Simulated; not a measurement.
**quartet C2H3: levels of theory compared**

Wanted: a comparison of 6 runs (UHF/STO-3G, U-wB97M-V/STO-3G, UBHLYP/STO-3G, UPBE0/STO-3G, RPA@PBE/STO-3G, UMP2/STO-3G) of quartet C2H3. 

Program for the calculation: unnamed code.

29 further runs of the same task are left out: 3 that didn't finish, 26 set aside as unsound or not needed.

### Step 1. The molecule

C2H3 has 5 atoms, charge 0, and is taken as a quartet. SMILES of the parent species: `[CH]=C`. The shape is that of a GFN2-xTB optimisation. That shape belongs to the parent species and isn't relaxed for this state.

Bond lengths: C1–C2 1.288 Å, C1–H3 1.065 Å, C2–H4 1.094 Å, C2–H5 1.082 Å. Angles: C1–C2–H4 124.3°, C1–C2–H5 122.2°, C2–C1–H3 139.3°, H4–C2–H5 113.5°.

### Step 2. The energy at UHF/STO-3G (run 1)

in.yaml reads:

```yaml
crystal:
  periodic: [false, false, false]
  atoms:
    - symbol: C
      position_ang: [0.488520, -0.426400, 0.565940]
    - symbol: C
      position_ang: [-0.135750, 0.376760, -0.223760]
    - symbol: H
      position_ang: [0.488770, -1.456780, 0.834720]
    - symbol: H
      position_ang: [-0.941450, 0.075310, -0.899950]
    - symbol: H
      position_ang: [0.099910, 1.431120, -0.276960]
basis:
  gaussian:
    orbitals: STO-3G
magnetization:
  spin_polarized: true
  initial_magnetization: 3
hamiltonian:
  xc: hf
accuracy: high
```

Launch:

```sh
dft run in.yaml --threads 1 --pin off --max-ram 2610MiB --events-out events.jsonl --progress --plain --runs-dir runs
```

Log:

```text
Warning: RAYON_NUM_THREADS=1 ignored (pool sized by the plan → 1); use --threads N
Functional definition: HF
  name "HF"
  exchange = exact_x
  correlation = 0
209 factors; integrals over basis functions are off by at most 2.7e-8 eV
mean field evaluation 1: about -2074.6988 eV, gradient 8.9e0 eV
mean field evaluation 2: about -2074.7664 eV, gradient 8.8e0 eV
mean field evaluation 4: about -2075.7023 eV, gradient 9.8e-1 eV
mean field evaluation 8: about -2075.7187 eV, gradient 9.0e-3 eV
mean field -2075.71869241 eV, -76.2812549734 hartree, gradient 5.1e-8 eV, S^2 3.769513; 0 other end points of the search recorded, 0 dependent functions left out
reference -2075.71869241 eV, -76.2812549734 hartree; 9, 6 occupied and 4, 7 virtual orbitals, 209 factors
Total energy: -2075.71869241 eV, -76.2812549734 hartree
```

It took 0.06 s on 1 thread of Arm Neoverse V2, shared host.

### Step 3. The energy at U-wB97M-V/STO-3G (run 2)

in.yaml reads:

```yaml
crystal:
  periodic: [false, false, false]
  atoms:
    - {symbol: C, position_ang: [0.488520, -0.426400, 0.565940]}
    - {symbol: C, position_ang: [-0.135750, 0.376760, -0.223760]}
    - {symbol: H, position_ang: [0.488770, -1.456780, 0.834720]}
    - {symbol: H, position_ang: [-0.941450, 0.075310, -0.899950]}
    - {symbol: H, position_ang: [0.099910, 1.431120, -0.276960]}
basis:
  gaussian: {orbitals: STO-3G}
magnetization: {spin_polarized: true, initial_magnetization: 3}
hamiltonian: {xc: {name: wB97M-V}}
accuracy: high
```

Launch:

```sh
dft run in.yaml --threads 1 --pin off --max-ram 2610MiB --events-out events.jsonl --progress --plain --runs-dir runs
```

Log:

```text
Warning: RAYON_NUM_THREADS=1 ignored (pool sized by the plan → 1); use --threads N
Functional definition: wB97M-V
  name "wB97M-V"
  parameter omega = 0.3/bohr
  parameter cx = 0.15
  parameter cx01 = 1.007
  parameter cx10 = 0.259
  parameter css00 = 0.443
  parameter css04 = -1.437
  parameter css10 = -4.535
  parameter css20 = -3.390
  parameter css43 = 4.278
  parameter cos00 = 1.000
  parameter cos10 = 1.358
  parameter cos20 = 2.924
  parameter cos21 = -8.812
  parameter cos60 = -1.390
  parameter cos61 = 9.142
  parameter b = 6.0
  parameter c = 0.01
  gx(w, u) = 1 - cx + cx01*u + cx10*w
  gss(w, u) = css00 + css04*u^4 + css10*w + css20*w^2 + css43*w^4*u^3
  gos(w, u) = cos00 + cos10*w + (cos20 + cos21*u)*w^2 + (cos60 + cos61*u)*w^6
  exchange = spin_sum(e_x_unif_sr(omega)*gx(b97_w, b97_u_x)) + cx*exact_x_sr(omega) + exact_x_lr(omega)
  correlation = spin_sum(e_c_pw_mod_same_spin*gss(b97_w, b97_u_same))
      + integral(e_c_pw_mod_opposite_spin*gos(b97_w_opposite, b97_u_opposite)) + vv10(b, c)
209 factors; integrals over basis functions are off by at most 2.7e-8 eV
120 factors; integrals over basis functions are off by at most 5.5e-10 eV
mean field evaluation 1: about -2086.6417 eV, gradient 5.5e0 eV
mean field evaluation 2: about -2086.9875 eV, gradient 1.8e0 eV
mean field evaluation 4: about -2087.0326 eV, gradient 1.2e-1 eV
mean field evaluation 8: about -2087.0091 eV, gradient 7.3e-3 eV
mean field evaluation 16: about -2087.0091 eV, gradient 1.8e-7 eV
mean field -2087.00914545 eV, -76.6961714697 hartree, gradient 5.6e-8 eV, S^2 3.754706; 0 other end points of the search recorded, 0 dependent functions left out
reference -2087.00914757 eV, -76.6961715476 hartree; 9, 6 occupied and 4, 7 virtual orbitals, 209 factors
Total energy: -2087.00914757 eV, -76.6961715476 hartree
```

It took 12 s on 1 thread of Arm Neoverse V2, shared host; peak memory 0.38 GiB.

Runs 3 to 4 aren't shown in full; the table further down has their settings and results.

### Step 4. A single-point energy at RPA@PBE/STO-3G (run 5)

run.yaml reads:

```yaml
crystal:
  periodic: [false, false, false]
  atoms:
    - symbol: C
      position_ang: [0.488520, -0.426400, 0.565940]
    - symbol: C
      position_ang: [-0.135750, 0.376760, -0.223760]
    - symbol: H
      position_ang: [0.488770, -1.456780, 0.834720]
    - symbol: H
      position_ang: [-0.941450, 0.075310, -0.899950]
    - symbol: H
      position_ang: [0.099910, 1.431120, -0.276960]
basis:
  gaussian: {orbitals: STO-3G}
magnetization: {spin_polarized: true, initial_magnetization: 3}
hamiltonian: {xc: pbe}
correlation: {method: rpa, frozen_orbitals: {C: 1, H: 0}}
accuracy: high
```

Launch:

```sh
dft run run.yaml --threads 1 --pin off --max-ram 2610MiB --events-out events.jsonl --progress --plain --runs-dir runs
```

Log:

```text
Warning: RAYON_NUM_THREADS=1 ignored (pool sized by the plan → 1); use --threads N
Functional definition: PBE
  name "PBE"
  parameter kappa = 0.804
  parameter beta = 0.06672455060314922
  exchange = pbe_x(kappa = kappa, mu = beta*pi^2/3)
  correlation = pbe_c(beta = beta)
209 factors; integrals over basis functions are off by at most 2.7e-8 eV
mean field evaluation 1: about -2084.4036 eV, gradient 4.6e0 eV
mean field evaluation 2: about -2084.3626 eV, gradient 4.6e0 eV
mean field evaluation 4: about -2084.6116 eV, gradient 3.6e-1 eV
mean field evaluation 8: about -2084.6128 eV, gradient 6.2e-3 eV
mean field evaluation 16: about -2084.6128 eV, gradient 9.5e-8 eV
mean field -2084.61282022 eV, -76.6081081418 hartree, gradient 7.9e-9 eV, S^2 3.755315; 0 other end points of the search recorded, 0 dependent functions left out
2 core orbitals not correlated: weight in the atoms' cores, before any rotation towards them, 1.000 or more for the frozen orbitals, at most 0.000 for the correlated occupied ones
reference -2075.52793744 eV, -76.2742448575 hartree; 7, 4 occupied and 4, 7 virtual orbitals, 209 factors
Total energy: -2078.96129038 eV, -76.4004182508 hartree
```

Run time: 1 s. Hardware: 1 thread of Arm Neoverse V2, shared host; peak memory 0.11 GiB.

### Step 5. A single-point energy at UMP2/STO-3G (run 6)

molecule.yaml reads:

```yaml
crystal:
  periodic: [false, false, false]
  atoms:
    - {symbol: C, position_ang: [0.488520, -0.426400, 0.565940]}
    - {symbol: C, position_ang: [-0.135750, 0.376760, -0.223760]}
    - {symbol: H, position_ang: [0.488770, -1.456780, 0.834720]}
    - {symbol: H, position_ang: [-0.941450, 0.075310, -0.899950]}
    - {symbol: H, position_ang: [0.099910, 1.431120, -0.276960]}
basis:
  gaussian:
    orbitals: STO-3G
magnetization:
  spin_polarized: true
  initial_magnetization: 3
correlation:
  method: mp2
  frozen_orbitals: {C: 1, H: 0}
accuracy: high
```

Launch:

```sh
dft run molecule.yaml --threads 1 --pin off --max-ram 2610MiB --events-out events.jsonl --progress --plain --runs-dir runs
```

Log:

```text
Warning: RAYON_NUM_THREADS=1 ignored (pool sized by the plan → 1); use --threads N
[... 4 set-up lines as earlier in the session ...]
209 factors; integrals over basis functions are off by at most 2.7e-8 eV
mean field evaluation 1: about -2074.6988 eV, gradient 8.9e0 eV
mean field evaluation 2: about -2074.7664 eV, gradient 8.8e0 eV
mean field evaluation 4: about -2075.7023 eV, gradient 9.8e-1 eV
mean field evaluation 8: about -2075.7187 eV, gradient 9.0e-3 eV
mean field -2075.71869241 eV, -76.2812549734 hartree, gradient 5.1e-8 eV, S^2 3.769513; 0 other end points of the search recorded, 0 dependent functions left out
2 core orbitals not correlated: weight in the atoms' cores, before any rotation towards them, 1.000 or more for the frozen orbitals, at most 0.000 for the correlated occupied ones
reference -2075.71869241 eV, -76.2812549734 hartree; 7, 4 occupied and 4, 7 virtual orbitals, 209 factors
second order -1.40017891 eV of doubles, -0.00000000 eV of singles
Total energy: -2077.11887132 eV, -76.3327105993 hartree
```

Run time: 0.06 s. Hardware: 1 thread of Arm Neoverse V2, shared host.

### Step 6. Overview of the runs

| run | level | frozen core orbitals | energy (Eh) | ⟨S²⟩ | wall time |
| --- | --- | --- | --- | --- | --- |
| 1 | UHF/STO-3G | – | -76.281255 | 3.770 | 0.06 s |
| 2 | U-wB97M-V/STO-3G | – | -76.696172 | 3.755 | 12 s |
| 3 | UBHLYP/STO-3G | – | -76.691724 | 3.757 | 0.92 s |
| 4 | UPBE0/STO-3G | – | -76.639313 | 3.757 | 0.88 s |
| 5 | RPA@PBE/STO-3G | 2 | -76.400418 | 3.755 | 1 s |
| 6 | UMP2/STO-3G | 2 | -76.332711 | 3.770 | 0.06 s |

### Step 7. Summary of results

| quantity | value |
| --- | --- |
| run 6: total energy | -76.33271 Eh |
| run 6: correlation energy (2 core orbitals frozen) | -51.5 mEh |
| run 6: ⟨S²⟩ of the reference determinant | 3.770 |

**Reading.** Totals of different functionals can't be ranked against each other. In runs 1, 2, 3, 4, 5, 6 the basis is minimal, so the values are rough. All runs together took 15 s, the longest 12 s.
